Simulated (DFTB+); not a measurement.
# DFTB1 run of C4H8O2 (butyric acid)

Aim: the energy change on altering one bond length of C4H8O2 (butyric acid) at DFTB1, from 2 runs. 

The calculation is run with DFTB+ 25.1.

11 further runs of the same task are left out: 1 that didn't finish, 10 set aside as unsound or not needed.

### 1 The molecule

C4H8O2 has 14 atoms, charge 0, and is taken as a singlet. SMILES: `CCCC(=O)O`. Geometry: relaxed at PBE0-D4/def2-TZVP. This is one conformer, not always the lowest.

Bond lengths: C1–C2 1.519 Å, C2–C3 1.527 Å, C3–C4 1.501 Å, C4–O5 1.201 Å, C4–O6 1.347 Å, C1–H7 1.093 Å, C1–H8 1.093 Å, C1–H9 1.092 Å, C2–H10 1.094 Å, C2–H11 1.093 Å, C3–H12 1.095 Å, C3–H13 1.091 Å, O6–H14 0.967 Å. Some angles: C1–C2–C3 112.9°, C2–C3–C4 113.3°, C3–C4–O5 125.9°, C3–C4–O6 112.0°, O5–C4–O6 122.1°, C1–C2–H10 109.8°, C1–C2–H11 110.1°, C3–C2–H10 108.0°, C3–C2–H11 109.2°, C2–C1–H7 111.4°.

### 2 Energy and gradient at DFTB1

The input, geo.gen:

```
14 C
C O H
   1  1     -0.645840      0.993790      1.157890
   2  1     -0.617450      0.806450     -0.349040
   3  1     -0.402320     -0.647170     -0.763400
   4  1      0.897730     -1.217930     -0.275680
   5  2      1.025050     -2.205320      0.395840
   6  2      1.954130     -0.488310     -0.683910
   7  3      0.301560      0.696100      1.615410
   8  3     -1.434980      0.392190      1.616680
   9  3     -0.824700      2.038310      1.420850
  10  3     -1.562220      1.146200     -0.783220
  11  3      0.169050      1.424920     -0.788950
  12  3     -0.405690     -0.724650     -1.855400
  13  3     -1.195280     -1.288560     -0.376750
  14  3      2.740960     -0.925980     -0.330330
```

The input, dftb_in.hsd:

```
Geometry = GenFormat {
  <<< "geo.gen"
}

Hamiltonian = DFTB {
  SCC = No
  SlaterKosterFiles = Type2FileNames {
    Prefix = "slakos/"
    Separator = ""
    Suffix = ".spl"
    LowerCaseTypeName = Yes
  }
  MaxAngularMomentum {
    C = "p"
    O = "p"
    H = "s"
  }
  Filling = Fermi {
    Temperature [K] = 300
  }
}

Analysis {
  PrintForces = Yes
}

Options {
  WriteResultsTag = Yes
}

InputVersion = 25.1
```

The run is started by

```sh
$ dftb+ > run.log
```

The log of the run:

```text
|  DFTB+ development version (commit: a23bfb2)

Reading input file 'dftb_in.hsd'
Parser version: 14

--------------------------------------------------------------------------------
Reading SK-files:
./slakos/cc.spl
./slakos/co.spl
./slakos/ch.spl
./slakos/oo.spl
./slakos/oh.spl
./slakos/hh.spl
Done.

Processed input in HSD format written to 'dftb_pin.hsd'

Starting initialization...
--------------------------------------------------------------------------------
OpenMP threads:              1
Chosen random seed:          546105360
Current stacksize:           unlimited
Mode:                        Static calculation
Self consistent charges:     No
Spin polarisation:           No
Nr. of up electrons:            18.000000
Nr. of down electrons:          18.000000
Periodic boundaries:         No
Electronic solver:           Relatively robust
Electronic temperature:              0.950045E-03 H      0.258520E-01 eV
Included shells:             C:  s, p
                             O:  s, p
                             H:  s
Extra options:
                             Mulliken analysis
                             Force calculation
Force type                   original

--------------------------------------------------------------------------------

***  Geometry step: 0

Total Energy:                      -16.5972170556 H         -451.6333 eV
Extrapolated to 0K:                -16.5972170556 H         -451.6333 eV
Total Mermin free energy:          -16.5972170556 H         -451.6333 eV
Force related energy:              -16.5972170556 H         -451.6333 eV

--------------------------------------------------------------------------------
--------------------------------------------------------------------------------
--------------------------------------------------------------------------------
Missing                                +       0.00 (100.0%)       0.00 (100.0%)
Total                                  =       0.00 (100.0%)       0.00 (100.0%)
--------------------------------------------------------------------------------
```

detailed.out:

```text
Fermi distribution function

 Total charge:    -0.00000000

 Atomic gross charges (e)
 Atom           Charge
    1      -0.25369043
    2      -0.12560496
    3      -0.18389715
    4       0.86790193
    5      -0.78325950
    6      -0.49533973
    7       0.08174452
    8       0.08194609
    9       0.08327808
   10       0.07738527
   11       0.07843754
   12       0.10123811
   13       0.08128778
   14       0.38857244

Nr. of electrons (up):     36.00000000
Atom populations (up)
 Atom       Population
    1       4.25369043
    2       4.12560496
    3       4.18389715
    4       3.13209807
    5       6.78325950
    6       6.49533973
    7       0.91825548
    8       0.91805391
    9       0.91672192
   10       0.92261473
   11       0.92156246
   12       0.89876189
   13       0.91871222
   14       0.61142756

l-shell populations (up)
[... 58 lines left out ...]
Band energy:                       -16.9856203138 H         -462.2022 eV
[... 5 lines left out ...]
Energy H0:                         -16.9856203138 H         -462.2022 eV
Total Electronic energy:           -16.9856203138 H         -462.2022 eV
Repulsive energy:                    0.3884032582 H           10.5690 eV
Total energy:                      -16.5972170556 H         -451.6333 eV
Extrapolated to 0:                 -16.5972170556 H         -451.6333 eV
Total Mermin free energy:          -16.5972170556 H         -451.6333 eV
Force related energy:              -16.5972170556 H         -451.6333 eV

Non-constrained calculation

Non-SCC calculation

Total Forces
    1      0.000742017946     -0.002639758589     -0.005989300209
    2      0.001629531323     -0.009569709457      0.006674175732
    3      0.005196171097     -0.004949172209      0.011718735032
[... 10 lines of this table left out ...]
   14      0.021214204599     -0.005586841706      0.005294739411

Maximal derivative component:        0.936735E-01 au

Dipole moment:   -0.03540781    1.13216098   -0.76819919 au
Dipole moment:   -0.08999767    2.87766640   -1.95256773 Debye
```

Wall time 0.04 s (1 thread of Intel Xeon 6975P-C (Granite Rapids), shared host).

### 3 The distorted shape, same level

The input, start.gen:

```
14 C
C O H
   1  1     -1.035827      1.165006      1.011584
   2  1     -1.007437      0.977666     -0.495346
   3  1     -0.792307     -0.475954     -0.909706
   4  1      0.897730     -1.217930     -0.275680
   5  2      1.025050     -2.205320      0.395840
   6  2      1.954130     -0.488310     -0.683910
   7  3     -0.088427      0.867316      1.469104
   8  3     -1.824967      0.563406      1.470374
   9  3     -1.214687      2.209526      1.274544
  10  3     -1.952207      1.317416     -0.929526
  11  3     -0.220937      1.596136     -0.935256
  12  3     -0.795677     -0.553434     -2.001706
  13  3     -1.585267     -1.117344     -0.523056
  14  3      2.740960     -0.925980     -0.330330
```

Edit dftb_in.hsd of step 2 so:

```diff
@@ -1,3 +1,4 @@
+# DFTB1 energy and gradient
 Geometry = GenFormat {
-  <<< "geo.gen"
+  <<< "start.gen"
 }
@@ -30,2 +31,4 @@
 
-InputVersion = 25.1
+ParserOptions {
+  ParserVersion = 14
+}
```

The run is started by

```sh
$ dftb+ > run.log
```

The log of the run:

```text
|  DFTB+ development version (commit: a23bfb2)

Reading input file 'dftb_in.hsd'
Parser version: 14

--------------------------------------------------------------------------------
Reading SK-files:
./slakos/cc.spl
./slakos/co.spl
./slakos/ch.spl
./slakos/oo.spl
./slakos/oh.spl
./slakos/hh.spl
Done.

Processed input in HSD format written to 'dftb_pin.hsd'

Starting initialization...
--------------------------------------------------------------------------------
OpenMP threads:              1
Chosen random seed:          546105407
Current stacksize:           unlimited
Mode:                        Static calculation
Self consistent charges:     No
Spin polarisation:           No
Nr. of up electrons:            18.000000
Nr. of down electrons:          18.000000
Periodic boundaries:         No
Electronic solver:           Relatively robust
Electronic temperature:              0.950045E-03 H      0.258520E-01 eV
Included shells:             C:  s, p
                             O:  s, p
                             H:  s
Extra options:
                             Mulliken analysis
                             Force calculation
Force type                   original

--------------------------------------------------------------------------------

***  Geometry step: 0

Total Energy:                      -16.5421259558 H         -450.1341 eV
Extrapolated to 0K:                -16.5421259558 H         -450.1341 eV
Total Mermin free energy:          -16.5421259558 H         -450.1341 eV
Force related energy:              -16.5421259558 H         -450.1341 eV

--------------------------------------------------------------------------------
--------------------------------------------------------------------------------
--------------------------------------------------------------------------------
Missing                                +       0.00 (100.0%)       0.00 (100.0%)
Total                                  =       0.00 (100.0%)       0.00 (100.0%)
--------------------------------------------------------------------------------
```

detailed.out:

```text
Fermi distribution function

 Total charge:    -0.00000000

 Atomic gross charges (e)
 Atom           Charge
    1      -0.25340540
    2      -0.12376226
    3      -0.29514101
    4       0.79137047
    5      -0.67198967
    6      -0.44767595
    7       0.08186431
    8       0.08185372
    9       0.08309654
   10       0.08618139
   11       0.07898044
   12       0.09756958
   13       0.09483463
   14       0.39622322

Nr. of electrons (up):     36.00000000
Atom populations (up)
 Atom       Population
    1       4.25340540
    2       4.12376226
    3       4.29514101
    4       3.20862953
    5       6.67198967
    6       6.44767595
    7       0.91813569
    8       0.91814628
    9       0.91690346
   10       0.91381861
   11       0.92101956
   12       0.90243042
   13       0.90516537
   14       0.60377678

l-shell populations (up)
[... 58 lines left out ...]
Band energy:                       -16.9088641947 H         -460.1136 eV
[... 5 lines left out ...]
Energy H0:                         -16.9088641947 H         -460.1136 eV
Total Electronic energy:           -16.9088641947 H         -460.1136 eV
Repulsive energy:                    0.3667382389 H            9.9795 eV
Total energy:                      -16.5421259558 H         -450.1341 eV
Extrapolated to 0:                 -16.5421259558 H         -450.1341 eV
Total Mermin free energy:          -16.5421259558 H         -450.1341 eV
Force related energy:              -16.5421259558 H         -450.1341 eV

Non-constrained calculation

Non-SCC calculation

Total Forces
    1      0.000367704863     -0.001936764006     -0.005730935275
    2      0.009221073682     -0.017990632650      0.009021700360
    3      0.047413114651     -0.009878737806      0.022852551262
[... 10 lines of this table left out ...]
   14      0.020154090919     -0.006795618564      0.006033396188

Maximal derivative component:        0.788048E-01 au

Dipole moment:    0.34509567    0.89657477   -0.54381619 au
Dipole moment:    0.87714577    2.27886593   -1.38224299 Debye
```

Wall time 0.04 s (1 thread of Intel Xeon 6975P-C (Granite Rapids), shared host).

### 4 What came out

At DFTB1:

| quantity | value |
| --- | --- |
| first shape: total energy | -16.59722 Eh |
| first shape: dipole moment | 3.48 D |
| first shape: HOMO energy | -7.58 eV |
| first shape: LUMO energy | -0.89 eV |
| first shape: HOMO–LUMO gap | 6.69 eV |
| first shape: largest force on an atom | 5.995 eV/Å |
| distorted shape: total energy | -16.54213 Eh |
| distorted shape: dipole moment | 2.81 D |
| distorted shape: HOMO energy | -7.09 eV |
| distorted shape: LUMO energy | -1.02 eV |
| distorted shape: HOMO–LUMO gap | 6.07 eV |
| distorted shape: largest force on an atom | 5.422 eV/Å |
| energy change with the C3–C4 bond stretched from 1.501 to 1.952 Å | 1.499 eV |

In words: With the C3–C4 bond stretched from 1.501 to 1.952 Å the energy rises by 1.50 eV (145 kJ/mol). The first shape isn't relaxed at this level, so the change isn't measured from a minimum. The largest force (first shape) is 5.99 eV/Å: the shape isn't a stationary point for this species at this level. The dipole (first shape) comes from point charges on the atoms alone, without atomic dipoles, so it is partial. Mulliken charges (first shape) run from -0.78 on O5 to +0.87 on C4. The dipole (distorted shape) comes from point charges on the atoms alone, without atomic dipoles, so it is partial. Mulliken charges (distorted shape) run from -0.67 on O5 to +0.79 on C4.
